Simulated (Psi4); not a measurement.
**C2F4 (SMILES FC(F)=C(F)F) at TPSSh/6-31G(d) (spherical functions)**

Aim: the vertical ionisation energy of C2F4 at TPSSh/6-31G* (spherical functions), from 2 runs. 

The calculation is run with Psi4 1.11.

**1. The structure to begin with**

C2F4 has 6 atoms, charge 0, and is taken as a singlet. As SMILES, `FC(F)=C(F)F`. Geometry: relaxed at PBE0-D4/def2-TZVP.

Bond lengths: F1–C2 1.310 Å, C2–F3 1.310 Å, C2–C4 1.320 Å, C4–F5 1.310 Å, C4–F6 1.310 Å. Angles: F1–C2–F3 113.3°, F1–C2–C4 123.4°, F3–C2–C4 123.4°, C2–C4–F5 123.4°, C2–C4–F6 123.4°, F5–C4–F6 113.3°.

**2. The energy at TPSSh/6-31G(d) (spherical functions)**

File input.in:

```
memory 1.6 GB

molecule system {
  F      1.169200    -1.134500    -0.708000
  C      0.202500    -0.640200     0.025700
  F     -0.337500    -1.520600     0.832300
  C     -0.188400     0.618800    -0.041100
  F      0.351500     1.499300    -0.847600
  F     -1.155200     1.113100     0.692600
  symmetry c1
  no_reorient
  no_com
}

set globals {
  basis 6-31G*
  puream true
  e_convergence 1e-09
  d_convergence 1e-08
  scf_type pk
  dft_radial_points 99
  dft_spherical_points 590
}

energy_value, wavefunction = energy("tpssh", return_wfn=True)
```

On the command line:

```sh
$ psi4 input.in input.out -n 1
```

input.out:

```text
[...]
  Running in c1 symmetry.
[...]
  Nuclear repulsion =  245.555220689731556
[...]
  Multiplicity = 1
[...]
  Nalpha       = 24
  Nbeta        = 24
[...]
    Number of basis functions: 84
[...]
   @RKS iter   1:  -475.44335208336486   -3.32322e-02   4.45064e-03 DIIS/ADIIS
[...]
   @RKS iter   9:  -475.48986244636592   -9.58380e-11   8.83475e-09 DIIS
[...]
    Orbital Energies [Eh]
    ---------------------
    Doubly Occupied:
       1A    -24.661008     2A    -24.660955     3A    -24.660949
       4A    -24.660926     5A    -10.293192     6A    -10.292420
       7A     -1.278990     8A     -1.264698     9A     -1.221287
      10A     -1.210631    11A     -0.777045    12A     -0.631114
      13A     -0.586991    14A     -0.580513    15A     -0.536562
      16A     -0.526643    17A     -0.480714    18A     -0.452133
      19A     -0.426943    20A     -0.422103    21A     -0.417869
      22A     -0.413868    23A     -0.398624    24A     -0.228753
[...]
  @RKS Final Energy:  -475.48986244636592
   => Energetics <=
    Nuclear Repulsion Energy =            245.5552206897315557
    One-Electron Energy =               -1147.3065632615353024
    Two-Electron Energy =                 473.9635494318484916
    DFT Exchange-Correlation Energy =     -47.7020693064106212
    Empirical Dispersion Energy =           0.0000000000000000
    VV10 Nonlocal Energy =                  0.0000000000000000
    Total Energy =                       -475.4898624463659189
[...]
 Multipole Moments:
 ------------------------------------------------------------------------------------
     Multipole            Electronic (a.u.)      Nuclear  (a.u.)        Total (a.u.)
 ------------------------------------------------------------------------------------
 L = 1.  Multiply by 2.5417464519 to convert [e a0] to [Debye]
 Dipole X            :         -0.6359152            0.6360818            0.0001667
 Dipole Y            :          0.9687850           -0.9688626           -0.0000776
 Dipole Z            :          0.6966187           -0.6967420           -0.0001233
 Magnitude           :                                                    0.0002214
[...]
```

Run time: 23 s. Hardware: 1 thread of Intel Xeon Platinum 8375C at 2.90GHz (Ice Lake), shared host; peak memory 0.88 GiB.

**3. The doublet cation at the same level**

File input.json:

```json
{
  "schema_name": "qcschema_input",
  "schema_version": 1,
  "molecule": {
    "schema_name": "qcschema_molecule",
    "schema_version": 2,
    "symbols": ["F", "C", "F", "C", "F", "F"],
    "geometry": [2.20946778, -2.14389429, -1.3379261, 0.38266954, -1.20980266, 0.04856596, -0.63778257, -2.87351755, 1.57281905, -0.3560244, 1.16936253, -0.07766774, 0.66423873, 2.83326638, -1.60173186, -2.18301162, 2.10345415, 1.30882431],
    "molecular_charge": 1,
    "molecular_multiplicity": 2,
    "fix_symmetry": "c1"
  },
  "driver": "energy",
  "model": {
    "method": "tpssh",
    "basis": "6-31G*"
  },
  "keywords": {
    "reference": "uks",
    "puream": true,
    "e_convergence": 1e-09,
    "d_convergence": 1e-08,
    "scf_type": "pk",
    "dft_radial_points": 99,
    "dft_spherical_points": 590,
    "maxiter": 200,
    "scf_properties": ["MAYER_INDICES", "DIPOLE", "WIBERG_LOWDIN_INDICES"]
  }
}
```

On the command line:

```sh
$ psi4 --qcschema input.json -n 1 --memory 1600MB
```

stdout:

```text
[...]
  Running in c1 symmetry.
[...]
  Nuclear repulsion =  245.555220822946922
[...]
  Multiplicity = 2
[...]
  Nalpha       = 24
  Nbeta        = 23
[...]
    Number of basis functions: 84
[...]
   @UKS iter   1:  -475.10465009805517    3.05470e-01   3.61205e-03 ADIIS/DIIS
[...]
   @UKS iter  12:  -475.13433198636824   -3.35376e-12   3.68785e-09 DIIS
[...]
   @S^2 Observed:                7.516024428E-01
[...]
    Orbital Energies [Eh]
    ---------------------
    Alpha Occupied:
       1A    -24.968094     2A    -24.968042     3A    -24.968034
       4A    -24.968011     5A    -10.648405     6A    -10.647636
       7A     -1.580105     8A     -1.563163     9A     -1.518913
      10A     -1.507380    11A     -1.121911    12A     -0.922882
      13A     -0.883716    14A     -0.876095    15A     -0.841197
      16A     -0.826579    17A     -0.780929    18A     -0.737252
      19A     -0.722179    20A     -0.717424    21A     -0.707508
      22A     -0.702329    23A     -0.683718    24A     -0.561919
    Alpha Virtual:
      25A     -0.308297    26A     -0.248647    27A     -0.183797
[...]
  @UKS Final Energy:  -475.13433198636824
   => Energetics <=
    Nuclear Repulsion Energy =            245.5552208229469215
    One-Electron Energy =               -1132.9848017243566574
    Two-Electron Energy =                 459.5574090553644169
    DFT Exchange-Correlation Energy =     -47.2621601403229334
    Empirical Dispersion Energy =           0.0000000000000000
    VV10 Nonlocal Energy =                  0.0000000000000000
    Total Energy =                       -475.1343319863682382
[...]
 Multipole Moments:
 ------------------------------------------------------------------------------------
     Multipole            Electronic (a.u.)      Nuclear  (a.u.)        Total (a.u.)
 ------------------------------------------------------------------------------------
 L = 1.  Multiply by 2.5417464519 to convert [e a0] to [Debye]
 Dipole X            :          0.0001342            0.0000453            0.0001795
 Dipole Y            :         -0.0000617           -0.0000226           -0.0000843
 Dipole Z            :         -0.0000981           -0.0000226           -0.0001208
 Magnitude           :                                                    0.0002322
[...]
```

The result, in JSON:

```text
{
 "driver": "energy",
 "model": {
  "method": "tpssh",
  "basis": "6-31G*"
 },
 "success": true,
 "return_result": -475.13433198636824,
 "properties": {
  "calcinfo_nbasis": 84,
  "calcinfo_nmo": 84,
  "calcinfo_nalpha": 24,
  "calcinfo_nbeta": 23,
  "calcinfo_natom": 6,
  "nuclear_repulsion_energy": 245.55522082294692,
  "return_energy": -475.13433198636824,
  "scf_one_electron_energy": -1132.9848017243567,
  "scf_two_electron_energy": 459.5574090553644,
  "scf_xc_energy": -47.26216014032293,
  "scf_dipole_moment": [0.00017946316239880744, -8.429938862769548e-05, -0.00012078119916669738],
  "scf_total_energy": -475.13433198636824,
  "scf_iterations": 12
 }
}
```

Wall time 49 s (1 thread of Intel Xeon Platinum 8375C at 2.90GHz (Ice Lake), shared host); peak memory 0.88 GiB.

**4. Outcome**

At TPSSh/6-31G* (spherical functions):

```
                                          quantity          value
                        singlet C2F4: total energy  -475.48986 Eh
                       singlet C2F4: dipole moment         0.00 D
                         singlet C2F4: HOMO energy       -6.22 eV
                         singlet C2F4: LUMO energy        0.81 eV
                       singlet C2F4: HOMO–LUMO gap        7.03 eV
                      doublet cation: total energy  -475.13433 Eh
doublet cation: HOMO energy (highest over α and β)      -15.29 eV
 doublet cation: LUMO energy (lowest over α and β)      -13.08 eV
                              doublet cation: ⟨S²⟩          0.752
vertical ionisation energy (to the doublet cation)       9.674 eV
```

The vertical ionisation energy comes to 9.67 eV (933 kJ/mol). −ε(HOMO) before ionisation, 6.22 eV, is 3.45 eV below this ionisation energy.
